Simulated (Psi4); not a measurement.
**SiH2SF (SMILES F[SiH2][S]) at UHSE03-D4/aug-cc-pVDZ (density fitting)**

Aim: the electrostatic solvation energy at fixed shape (C-PCM, cyclohexane) of SiH2SF at UHSE03-D4/aug-cc-pVDZ (density fitting), from 2 runs. 

Program for the calculation: Psi4 1.11.

2 further runs of the same task are left out: 2 set aside as unsound or not needed.

**1. The system as given**

The species is SiH2SF (5 atoms), meant as a doublet with charge 0. SMILES: `F[SiH2][S]`. The coordinates come from a PBE0-D4/def2-TZVP (4 decimals) relaxation.

Bond lengths: F1–Si2 1.596 Å, Si2–S3 2.099 Å, Si2–H4 1.482 Å, Si2–H5 1.482 Å. Angles: F1–Si2–S3 114.0°, F1–Si2–H4 107.4°, F1–Si2–H5 107.4°, S3–Si2–H4 107.4°, S3–Si2–H5 107.4°, H4–Si2–H5 113.3°.

**2. The energy at UHSE03-D4/aug-cc-pVDZ (density fitting)**

File fh2ssi.sdf:

```

     RDKit          3D

  5  4  0  0  0  0  0  0  0  0999 V2000
   -0.3243   -0.0233    1.5854 F   0  0  0  0  0  0  0  0  0  0  0  0
    0.0860   -0.0810    0.0445 Si  0  0  0  0  0  4  0  0  0  0  0  0
   -1.1480    1.0613   -1.2110 S   0  0  0  0  0  1  0  0  0  0  0  0
   -0.0235   -1.4931   -0.3910 H   0  0  0  0  0  0  0  0  0  0  0  0
    1.4597    0.4626   -0.0693 H   0  0  0  0  0  0  0  0  0  0  0  0
  2  1  1  0
  3  2  1  0
  4  2  1  0
  5  2  1  0
M  RAD  1   3   2
M  END
$$$$
```

File run.py:

```python
import numpy as np
from ase.calculators.psi4 import Psi4
from ase.io import read

a = read('fh2ssi.sdf')
calc = Psi4(atoms=a, method='hse03-d4', basis='aug-cc-pVDZ', memory='1600MB', num_threads=1, charge=0, multiplicity=2, label='psi4-calc', reference='uks')
calc.psi4.set_options({'scf_type': 'mem_df'})
a.calc = calc

print(f'energy: {a.get_potential_energy():.6f} eV')
```

Started as:

```bash
python run.py
```

psi4-calc.dat, cut to the lines that bear on the results:

```text
[...]
  Running in c1 symmetry.
[...]
  Nuclear repulsion =  142.643701736636416
[...]
  Multiplicity = 2
[...]
  Nalpha       = 21
  Nbeta        = 20
[...]
    Number of basis functions: 95
[...]
   @DF-UKS iter   1:  -788.84294521612492   -3.29090e-01   4.42680e-03 DIIS/ADIIS
[...]
   @DF-UKS iter   8:  -788.91906625719446   -1.62858e-07   9.64077e-07 DIIS
[...]
   @S^2 Observed:                7.542667449E-01
[...]
    Orbital Energies [Eh]
    ---------------------
    Alpha Occupied:
       1A    -89.075823     2A    -66.345287     3A    -24.789940
       4A     -8.036807     5A     -5.979917     6A     -5.967075
       7A     -5.961824     8A     -5.401218     9A     -3.736955
      10A     -3.735159    11A     -3.733281    12A     -1.229053
      13A     -0.761031    14A     -0.576242    15A     -0.477388
      16A     -0.474497    17A     -0.460976    18A     -0.387989
      19A     -0.359474    20A     -0.327954    21A     -0.300051
    Alpha Virtual:
      22A     -0.024211    23A     -0.013953    24A     -0.010111
      25A      0.019449    26A      0.030365    27A      0.032489
[...]
  @DF-UKS Final Energy:  -788.91906625719446
   => Energetics <=
    Nuclear Repulsion Energy =            142.6437017366364159
    One-Electron Energy =               -1375.4131858064870357
    Two-Electron Energy =                 488.3959823656868480
    DFT Exchange-Correlation Energy =     -44.5430248296621443
    Empirical Dispersion Energy =          -0.0025397233684422
    VV10 Nonlocal Energy =                  0.0000000000000000
    Total Energy =                       -788.9190662571943449
[...]
 Multipole Moments:
 ------------------------------------------------------------------------------------
     Multipole            Electronic (a.u.)      Nuclear  (a.u.)        Total (a.u.)
 ------------------------------------------------------------------------------------
 L = 1.  Multiply by 2.5417464519 to convert [e a0] to [Debye]
 Dipole X            :         -1.7615762            2.0960038            0.3344276
 Dipole Y            :          1.0793893           -1.2831206           -0.2037313
 Dipole Z            :          1.5605743           -1.8634999           -0.3029256
 Magnitude           :                                                    0.4950881
[...]
```

On the terminal:

```text
energy: -21467.581254 eV
```

Wall time 10 s (1 thread of INTEL XEON PLATINUM 8581C at 2.30GHz (Emerald Rapids), shared host); peak memory 0.66 GiB.

**3. A single-point energy at UHSE03-D4/aug-cc-pVDZ (density fitting, C-PCM cyclohexane)**

File fh2ssi.in:

```
memory 1600 mb

molecule system {
  0 2
  F     -0.324300    -0.023300     1.585400
  Si     0.086000    -0.081000     0.044500
  S     -1.148000     1.061300    -1.211000
  H     -0.023500    -1.493100    -0.391000
  H      1.459700     0.462600    -0.069300
  units angstrom
  symmetry c1
}

set {
  basis     aug-cc-pVDZ
  reference uks
  scf_type  mem_df
  pcm       true
}

pcm = {
  Units = Angstrom
  Medium {
    SolverType = CPCM
    Solvent = Cyclohexane
  }
  Cavity {
    Type = GePol
    RadiiSet = Bondi
    Scaling = True
    Area = 0.3
    Mode = Implicit
  }
}

energy("hse03-d4")
```

Started as:

```bash
psi4 fh2ssi.in fh2ssi.out -n 1
```

fh2ssi.out, cut to the lines that bear on the results:

```text
[...]
  Running in c1 symmetry.
[...]
  Nuclear repulsion =  142.643701736636416
[...]
  Multiplicity = 2
[...]
  Nalpha       = 21
  Nbeta        = 20
[...]
    Number of basis functions: 95
[...]
   @DF-UKS iter   1:  -788.84500670777845   -3.30625e-01   4.42379e-03 DIIS/ADIIS
[...]
   @DF-UKS iter   8:  -788.92054632568295   -8.37280e-08   8.77788e-07 DIIS
[...]
   @S^2 Observed:                7.542764042E-01
[...]
    Orbital Energies [Eh]
    ---------------------
    Alpha Occupied:
       1A    -89.073750     2A    -66.342296     3A    -24.790936
       4A     -8.034733     5A     -5.977803     6A     -5.964987
       7A     -5.959819     8A     -5.398302     9A     -3.734127
      10A     -3.732219    11A     -3.730256    12A     -1.230338
      13A     -0.758810    14A     -0.575534    15A     -0.476826
      16A     -0.474758    17A     -0.461403    18A     -0.384928
      19A     -0.357279    20A     -0.324607    21A     -0.298938
    Alpha Virtual:
      22A     -0.022023    23A     -0.011203    24A     -0.005908
      25A      0.022626    26A      0.032818    27A      0.035296
[...]
  @DF-UKS Final Energy:  -788.92054632568295
   => Energetics <=
    Nuclear Repulsion Energy =            142.6437017366364159
    One-Electron Energy =               -1375.4208233772060339
    Two-Electron Energy =                 488.4043675124062815
    DFT Exchange-Correlation Energy =     -44.5436910425309804
    Empirical Dispersion Energy =          -0.0025397233684422
    VV10 Nonlocal Energy =                  0.0000000000000000
    PCM Polarization Energy =              -0.0015614316200405
    Total Energy =                       -788.9205463256829489
[...]
 Multipole Moments:
 ------------------------------------------------------------------------------------
     Multipole            Electronic (a.u.)      Nuclear  (a.u.)        Total (a.u.)
 ------------------------------------------------------------------------------------
 L = 1.  Multiply by 2.5417464519 to convert [e a0] to [Debye]
 Dipole X            :         -1.7129777            2.0960038            0.3830261
 Dipole Y            :          1.0467463           -1.2831206           -0.2363743
 Dipole Z            :          1.5350082           -1.8634999           -0.3284917
 Magnitude           :                                                    0.5572151
[...]
```

Run time: 13 s. Hardware: 1 thread of INTEL XEON PLATINUM 8581C at 2.30GHz (Emerald Rapids), shared host; peak memory 0.62 GiB.

**4. Outcome**

Level: UHSE03-D4/aug-cc-pVDZ (density fitting).

| quantity | value |
| --- | --- |
| gas phase: total energy | -788.91907 Eh |
| gas phase: dipole moment | 1.26 D |
| gas phase: HOMO energy (highest over α and β) | -7.78 eV |
| gas phase: LUMO energy (lowest over α and β) | -5.61 eV |
| gas phase: dispersion energy | -6.67 kJ/mol |
| gas phase: ⟨S²⟩ | 0.754 |
| C-PCM, cyclohexane: total energy | -788.92055 Eh |
| C-PCM, cyclohexane: dipole moment | 1.42 D |
| C-PCM, cyclohexane: HOMO energy (highest over α and β) | -7.75 eV |
| C-PCM, cyclohexane: LUMO energy (lowest over α and β) | -5.53 eV |
| C-PCM, cyclohexane: dispersion energy | -6.67 kJ/mol |
| C-PCM, cyclohexane: solvent term in the energy | -4.1 kJ/mol |
| C-PCM, cyclohexane: ⟨S²⟩ | 0.754 |
| energy change from gas to solvent at fixed shape | -0.040 eV |

The solvent model (C-PCM, cyclohexane) lowers the energy by 0.04 eV (−3.9 kJ/mol) at the same shape. It holds the electrostatic part alone, without cavity or dispersion terms.
